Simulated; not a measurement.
Program: an electronic-structure code.

The input (input.yaml):

```yaml
crystal:
  periodic: [false, false, false]
  atoms:
    - { symbol: Si, position_ang: [0.246981, 0.0, 0.136613] }
    - { symbol: F, position_ang: [0.313502, 0.0, 1.779492] }
    - { symbol: H, position_ang: [1.64842, 0.0, -0.402913] }
    - { symbol: H, position_ang: [-0.482902, 1.231625, -0.316746] }
    - { symbol: H, position_ang: [-0.482902, -1.231625, -0.316746] }
basis:
  gaussian: { orbitals: def2-SVP }
hamiltonian:
  xc: revpbe
  dispersion: d4
neb:
  order_check: false
  images: 3
  f_tol: 0.03
  max_iterations: 8
  climbing: true
  final_atoms:
    - { symbol: Si, position_ang: [0.04109102, 0.0, -0.71118198] }
    - { symbol: F, position_ang: [1.10009171, 0.0, 1.2722859] }
    - { symbol: H, position_ang: [1.91908188, 0.0, 0.79584869] }
    - { symbol: H, position_ang: [-0.90858281, 1.11747, -0.2386263] }
  initial_path: idpp
```

Command:

```bash
$ dft run input.yaml --threads 1 --pin off --max-ram 2048MiB --backend cpu --events-out ev --progress --plain --runs-dir out
```

Question: What happens when this is run?

Answer: The program refused the input.

```
Error: invalid value for `neb.final_atoms`: lists 4 atoms but crystal.atoms has 5 — the final endpoint must contain the same atoms in the same order
```

Timing: the revPBE-D4/def2-SVP path search behind this (5 atoms in its input) lasted 0.03 s of wall time on one thread of Arm Neoverse V1. The host was shared, so the time is rough. The program was a development build.
